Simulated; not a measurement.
Results of G0W0@HSE06 (hard PAW, contour deformation) for rock-salt NaBr.

The cell has the measured lattice parameters. Conventional cell: a = 5.9738 Å, b = 5.9738 Å, c = 5.9738 Å, α = 90.00°, β = 90.00°, γ = 90.00°.

The quasiparticle gap at Γ at a fixed k mesh 2×2×2:

| response cutoff | value (eV) |
|---|---|
| 150 eV, 408 empty bands | 7.026 |
| 200 eV, 629 empty bands | 7.076 |
| 250 eV, 879 empty bands | 7.106 |
| 300 eV, 1155 empty bands | 7.122 |

Q: Taking the value to converge with the response cutoff E as E^(−3/2), extrapolate from the last two rows.

A: With y = y∞ + c/w and weights w = 3953 and 5196 for the last two rows, y∞ = (w2 y2 − w1 y1)/(w2 − w1) = (5196 × 7.122 − 3953 × 7.106)/1243 = 7.173 eV, which lies 0.051 beyond the last row. Successive pairs of rows give 7.169, 7.181, 7.173. The limit also hangs on the law assumed, so its last digits aren't firm.

The other settings are not extrapolated, so this is the limit in one setting alone.

Spin–orbit coupling is not included.

Note: GW on a hybrid start was not checked against another program.

The program is an electronic-structure code.
